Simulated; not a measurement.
Seven cases of atomisation energy with Al to Br (electronic energies, kcal/mol); geometries: B3LYP-D3(BJ)/def2-TZVP. The cases were drawn at random from those of this class that have a high level and all functionals, leaving out states under which another spin lies or may lie. Left out are anions, K, Ca, elements past Kr, ionisation of Li, Na and Mg, pi-pi* triplets of linear molecules and other triplets made from a closed-shell parent. Runs that doubt their state, and full CI more than 15 mEh from coupled cluster, are set aside; a case stays where another high level and all functionals remain. AFQMC serves as high level only in triple zeta or larger, with a steady walk, a bar under 0.8 kcal/mol and agreement with other high levels or trials where they ran; where none ran, an unstable determinant or (outside 3d species) a high T1 diagnostic also bars it, so strongly correlated cases are thinned. No case was kept or dropped by the size of a functional's miss. High levels with a bar over 0.5 kcal/mol are left out too, and the seventh case lies inside the range of the six. Affinities count positive where energy is released, gaps as the second state minus the first. B3LYP is by the program in def2-TZVPD. High levels: P = CCSD(T)/CBS(cc-pV(Q+d)Z,cc-pV(5+d)Z) + [CCSDT(Q) - CCSD(T)]/cc-pV(D+d)Z + core + X2C; Q = CCSD(T)/CBS(cc-pV(Q+d)Z,cc-pV(5+d)Z) + [CCSDT(Q) - CCSD(T)]/cc-pV(Q+d)Z + [CCSDTQ - CCSDT(Q)]/cc-pV(D+d)Z + core + X2C; R = CCSD(T)/CBS(cc-pV(Q+d)Z,cc-pV(5+d)Z) + [CCSDT(Q) - CCSD(T)]/cc-pV(Q+d)Z + [FCI - CCSDT(Q)]/cc-pV(D+d)Z + core + X2C; S = CCSD(T)/CBS(cc-pVQZ,cc-pV5Z) + [CCSDT(Q) - CCSD(T)]/cc-pV5Z + [CCSDTQ - CCSDT(Q)]/cc-pVTZ; T = CCSD(T)/CBS(cc-pVQZ,cc-pV5Z) + [CCSDT(Q) - CCSD(T)]/cc-pVDZ; U = CCSD(T)/CBS(cc-pVQZ,cc-pV5Z) + [CCSDT(Q) - CCSD(T)]/cc-pVTZ + [CCSDTQ - CCSDT(Q)]/cc-pVDZ. Radicals and triplets start from unrestricted determinants; spin-orbit coupling is neglected. Cores are frozen in correlated methods (noble-gas shells, and filled d and f shells in the p block). Rows without X2C or -DK are non-relativistic. CBS(X,Y): correlation extrapolated as X^-3, Hartree-Fock from the larger set (Q,5: extrapolated as (X+1)exp(-9√X)). A bracket is a step between two methods taken in the basis named. The functionals are non-relativistic, so their misses hold any scalar relativity. '+ core + X2C': CCSD(T) terms for core correlation (cc-pwCVTZ, 1s frozen past Ne) and scalar relativity (cc-pVTZ-DK). Full CI freezes restricted core orbitals, also for open shells; the composite that ends in it estimates full CI at the basis-set limit. Where a partner has so few electrons that a lower coupled-cluster level is exact, that level stands in. The T1 diagnostic of O2Se (O=[Se]=O, singlet) reaches 0.030 in the sets run. The restricted determinant of C2H2Cl2 (Cl/C=C/Cl, singlet) is unstable towards broken spin symmetry in at least one set run. The restricted determinant of O2Se (O=[Se]=O, singlet) is unstable towards broken spin symmetry in at least one set run. The UHF reference of Ga2 ([Ga][Ga], triplet) is spin-contaminated (<S^2> up to 0.03 over the pure value in the sets run).

```json
[
 {"case": "Ga2 (SMILES [Ga][Ga], triplet)", "B3LYP": "31.1", "level": "S", "high level": "31.0"},
 {"case": "PH2 (SMILES [PH2], doublet)", "B3LYP": "158.5", "level": "R", "high level": "154.2"},
 {"case": "CH2Cl2 (SMILES ClCCl)", "B3LYP": "363.8", "level": "P", "high level": "372.2"},
 {"case": "C2H2Cl2 (SMILES Cl/C=C/Cl)", "B3LYP": "512.9", "level": "P", "high level": "522.4"},
 {"case": "GaF3 (SMILES [F][Ga]([F])[F])", "B3LYP": "325.2", "level": "T", "high level": "351.5"},
 {"case": "SeO2 (selenium dioxide, SMILES O=[Se]=O)", "B3LYP": "200.5", "level": "U", "high level": "210.6"},
 {"case": "BHCl (SMILES Cl[BH], doublet)", "B3LYP": "190.0", "level": "Q", "high level": "withheld"}
]
```

Fit a straight line from B3LYP to the high level over the first six rows by least squares, predict the seventh, and compare with the calculation.

Means: B3LYP 265.33, high level 273.65. Sxx = 145051, Sxy = 149632, slope 1.0316, intercept -0.07 kcal/mol; residual standard deviation 10.2 kcal/mol. Seventh row: 1.0316·(190.0) -0.07 = 195.9 kcal/mol. The calculation gave 189.3 kcal/mol: the line differs from it by +6.6, B3LYP itself by +0.7.
